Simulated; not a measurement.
Computed with an electronic-structure code on PBE0-D4/def2-TZVP structures; ΔE is electronic, products minus reactants. CBS: MP2 limit from def2 TZ/QZ plus the TZ coupled-cluster correction, frozen cores. This one scheme is used for every species. DFT in def2-TZVPP.

`CCF` + `C#C` → `C#CCC` + H–F  (formal exchange of groups at a C–F bond)

`CCF`:

```xyz
8

C    -0.460    0.457    0.414
C     0.396   -0.425   -0.452
F     1.457   -0.929    0.283
H    -1.296    0.853   -0.169
H     0.118    1.299    0.801
H    -0.865   -0.105    1.258
H     0.817    0.128   -1.297
H    -0.168   -1.279   -0.839
```

`C#C`:

```xyz
4

C     0.231   -0.103   -0.543
C    -0.231    0.103    0.543
H     0.641   -0.285   -1.508
H    -0.641    0.285    1.508
```

`C#CCC`:

Cartesian coordinates in Å:
```
C 1.358 -0.500 1.773
C 0.829 0.010 0.824
C 0.171 0.606 -0.327
C -1.009 -0.222 -0.830
H 1.831 -0.946 2.616
H -0.167 1.612 -0.059
H 0.906 0.733 -1.128
H -1.473 0.261 -1.692
H -0.683 -1.220 -1.128
H -1.764 -0.335 -0.050
```

H–F:

Cartesian coordinates in Å:
```
F -0.330 -0.240 0.212
H 0.330 0.240 -0.212
```

| level | ΔE (kcal/mol) |
| --- | --- |
| r2SCAN0-D4 | -14.2 |
| r2SCANh | -13.3 |
| RPA@PBE/def2-TZVPP | -12.2 |
| MP2/def2-SVP | -14.6 |

(1) What does CCSD(T)/CBS give? (Best estimate.)

Largest T1 diagnostic among the species: 0.013.

Answers

(1) The calculation gave: -14.9 kcal/mol. The listed levels differ from it by 0.7, 1.6, 2.7, 0.3 kcal/mol.

From r2SCAN to r2SCAN0 (25 % exact exchange), in def2-TZVPP and without D4, ΔE moves by −1.0 kcal/mol. In def2-TZVPP, CCSD(T) changes the Hartree–Fock value by −4.4 kcal/mol (the triples alone add −0.4 kcal/mol) and MP2 changes it by −7.4 kcal/mol. At CCSD(T), def2-SVP lies +2.8 kcal/mol from the extrapolated value and def2-TZVPP +0.8 kcal/mol.

CCSD(T)/CBS has its own doubt, a few kJ/mol and more with outer-core shells, so smaller differences from it don't rank the levels.

Wall-clock times of runs on species here (2 to 10 atoms): CCSD(T)/def2-SVP single point (4 runs), 0.15 to 1.6 s each; PBE0-D4/def2-TZVPP single point (4 runs), 0.15 to 1.6 s each; r2SCAN0-D4/def2-TZVPP single point (4 runs), 0.45 to 2.8 s each; CCSD(T)/def2-TZVPP single point (4 runs), 0.25 to 36 s each; PBE0-D4/def2-TZVP relaxation (4 runs), 0.76 to 9.5 s each; PBE0-D4/def2-TZVP vibrational analysis (4 runs), 1.2 to 62 s each. They ran on 2 to 4 threads of Arm Neoverse V1 (where recorded). Some hosts were shared, so the times are rough. The program was a development build.
